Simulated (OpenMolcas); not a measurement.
**HNC (hydrogen isocyanide) at 3 levels**

We compute a comparison of 3 runs (PBE/STO-3G, UPBE/STO-3G, CCSD(T)/STO-3G) of HNC (hydrogen isocyanide). 

Program for the calculation: OpenMolcas 26.06.

1 further run of the same task is left out (set aside as unsound or not needed).

## Step 1: Starting point

The species is HNC (3 atoms), meant as a singlet with charge 0. As SMILES, `[C-]#[NH+]`. The N2–H3 distance was set to 1.497 Å, away from the relaxed value. At this shape a bond of the SMILES string is far longer than usual.

Bond lengths: C1–N2 1.158 Å. A long bond or contact: N2–H3 1.497 Å.

## Step 2: The energy at PBE/STO-3G (run 1)

calc.inp reads:

```
* CHN Kohn-Sham DFT
>>> EXPORT MOLCAS_PRINT=2

&GATEWAY
  BasLib = $CurrDir
  Coord
  3
  angstrom
  C       -0.902317       1.279128      -0.349536
  N       -0.250307       0.355628      -0.096896
  H        0.591450      -0.838600       0.229100
  Basis = STO-3G
  Group = NoSym

&SEWARD
  GridInput
  Grid=UltraFine
  End of Grid

&SCF
  KSDFT = PBE
  Thresholds = 1e-10 1e-07 1e-07 1e-05
  PrOrbitals = 1 1
```

The basis set STO-3G is read from a file made from the Basis Set Exchange's data (not shown).

Launch:

```console
$ export MOLCAS_MEM=1860
$ pymolcas calc.inp > calc.log
```

Output:

```text
--- Start Module: gateway ---
[...]
--- Stop Module: gateway /rc=_RC_ALL_IS_WELL_ ---
--- Start Module: seward ---
[...]
      Basis functions           11
--- Stop Module: seward /rc=_RC_ALL_IS_WELL_ ---
--- Start Module: scf ---
[...]
       Convergence after  14 Iterations
[...]
::    Total KS-DFT energy                             -91.9737145620
[...]
      Total spin, S                                     0.0000000000
[...]
      Total electronic charge=   14.000000
      Total            charge=   -0.000000
[...]
      Dipole Moment (debye):
      Origin of the operator (angstrom)=   -0.5086    0.7213   -0.1970
                   X=  1.5473E+00               Y= -2.1945E+00               Z=  5.9927E-01           Total=  2.7512E+00
      Quadrupole Moment (debye*angstrom):
[...]
--- Stop Module: scf /rc=_RC_ALL_IS_WELL_ ---
[...]
```

Wall time 2.8 s (1 thread of Arm Neoverse V2, shared host); peak memory 0.37 GiB.

## Step 3: The energy at UPBE/STO-3G (run 2)

calc.input reads:

```
* CHN Kohn-Sham DFT

&GATEWAY
 BasLib=$CurrDir
 Coord
 3
 angstrom
 C       -0.902317       1.279128      -0.349536
 N       -0.250307       0.355628      -0.096896
 H        0.591450      -0.838600       0.229100
 Basis=STO-3G
 Group=NoSym

&SEWARD
 GridInput
 Grid=UltraFine
 End of Grid

&SCF
 UHF
 KSDFT=PBE
 Thresholds=1e-10 1e-07 1e-07 1e-05
 Scramble=0.25
 PrOrbitals=1 1
```

The basis set STO-3G is read from a file made from the Basis Set Exchange's data (not shown).

Launch:

```console
$ export MOLCAS_MEM=1860
$ pymolcas calc.input > calc.log
```

Output:

```text
--- Start Module: gateway ---
[...]
--- Stop Module: gateway /rc=_RC_ALL_IS_WELL_ ---
--- Start Module: seward ---
[...]
      Basis functions           11
--- Stop Module: seward /rc=_RC_ALL_IS_WELL_ ---
--- Start Module: scf ---
[...]
       Convergence after  15 Iterations
[...]
::    Total KS-DFT energy                             -91.9737145620
[...]
      Total spin, S                                    -0.0000000000
[...]
      Total electronic charge=   14.000000
      Total            charge=   -0.000000
[...]
      Dipole Moment (debye):
      Origin of the operator (angstrom)=   -0.5086    0.7213   -0.1970
                   X=  1.5473E+00               Y= -2.1945E+00               Z=  5.9927E-01           Total=  2.7512E+00
      Quadrupole Moment (debye*angstrom):
[...]
--- Stop Module: scf /rc=_RC_ALL_IS_WELL_ ---
[...]
```

Wall time 3.9 s (1 thread of Arm Neoverse V2, shared host); peak memory 0.37 GiB.

## Step 4: A single-point energy at CCSD(T)/STO-3G (run 3)

calc.inp reads:

```
&GATEWAY
 BasLib
 $CurrDir
 Coord
 3
 angstrom
 C       -0.902317       1.279128      -0.349536
 N       -0.250307       0.355628      -0.096896
 H        0.591450      -0.838600       0.229100
 Basis
 STO-3G
 Group
 NoSym

&SEWARD

&SCF
 Thresholds
 1e-10 1e-07 1e-07 1e-05
 PrOrbitals
 1 1

&RASSCF
 FileOrb
 $Project.ScfOrb
 Spin
 1
 Nactel
 0 0 0
 Inactive
 7
 Ras2
 0
 OutOrbitals
 Canonical
 OrbListing
 Nothing

&MOTRA
 JobIph
 Frozen
 2

&CCSDT
 CCT
 Triples
 2
 Iterations
 80
 Accuracy
 1e-08
 Extrapolation
 5 4
```

The basis set STO-3G is read from a file made from the Basis Set Exchange's data (not shown).

Launch:

```console
$ export MOLCAS_MEM=1860
$ pymolcas calc.inp > calc.log
```

Output:

```text
--- Start Module: gateway ---
[...]
--- Stop Module: gateway /rc=_RC_ALL_IS_WELL_ ---
[...]
      Basis functions           11
[...]
       Convergence after  10 Iterations
[...]
::    Total SCF energy                                -91.5217397424
[...]
      Total spin, S                                     0.0000000000
[...]
      Number of active orbitals                  0
[...]
      Spin quantum number                      0.0
[...]
      Active orbitals                            0
[...]
      Number of CSFs                             1
[...]
      Number of root(s) required                 1
[...]
      Convergence after  4 iterations
[...]
      Natural orbitals and occupation numbers for root  1
      ************************************************************************************************************************
      *                                                    Final results                                                     *
      ************************************************************************************************************************
[...]
::    RASSCF root number  1 Total energy:    -91.52173974
[...]
      Total electronic charge=   14.000000
      Total            charge=   -0.000000
[...]
      Dipole Moment (debye):
      Origin of the operator (angstrom)=   -0.5086    0.7213   -0.1970
                   X=  1.9441E+00               Y= -2.7574E+00               Z=  7.5296E-01           Total=  3.4568E+00
      Quadrupole Moment (debye*angstrom):
[...]
--- Start Module: motra ---
[...]
--- Stop Module: motra /rc=_RC_ALL_IS_WELL_ ---
--- Start Module: ccsdt ---
[...]
      Convergence after                    19  Iterations
      Total energy (diff) :     -91.69563154      -0.00000000
[...]
 METHOD                       : CCSD+T(CCSD)+<T3(1)WT1> = CCSD(T)
[...]
       CCSD     =       -91.6956315430029
[...]
```

Wall time 1.9 s (1 thread of Arm Neoverse V2, shared host); peak memory 0.37 GiB.

## Step 5: All runs side by side

```csv
run,level,scramble,integration grid,energy (Eh),dipole moment (D) of the reference,HOMO energy (eV),LUMO energy (eV),wall time
1,PBE/STO-3G,–,UltraFine,-91.973715,2.75,-4.87,-0.99,2.8 s
2,UPBE/STO-3G,0.25,UltraFine,-91.973715,2.75,-4.87,-0.99,3.9 s
3,CCSD(T)/STO-3G,–,–,-91.702666,3.46,-9.99,5.22,1.9 s
```

## Step 6: What came out

| quantity | value |
| --- | --- |
| run 3: total energy | -91.70267 Eh |
| run 3: dipole moment (mean-field density) | 3.46 D |
| run 3: HOMO energy (Hartree–Fock orbitals) | -9.99 eV |
| run 3: LUMO energy (Hartree–Fock orbitals) | 5.22 eV |
| run 3: HOMO–LUMO gap (Hartree–Fock orbitals) | 15.21 eV |
| run 3: correlation energy (2 core orbitals frozen) | -180.9 mEh |
| run 3: (T) correction | -7.03 mEh |

In words: In runs 1, 2, 3 the basis is minimal, so the values are rough. All runs together took 8.6 s, the longest 3.9 s.
